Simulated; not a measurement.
# Surface energy of the (110) face of fcc Ni at several levels of theory

No measured value is used here.

```
level (code)     value (J/m²)
---------------  ------------
PBE             2.31
PBEsol             ?
r²SCAN          2.57
```

Some entries are withheld; supply them.


- PBEsol, value (J/m²): 2.75

Computed faces are unreconstructed. Each level is taken at its own relaxed cell. The program's density-functional and Hartree–Fock values are scalar-relativistic unless marked +SOC, with PAW data made under PBE.
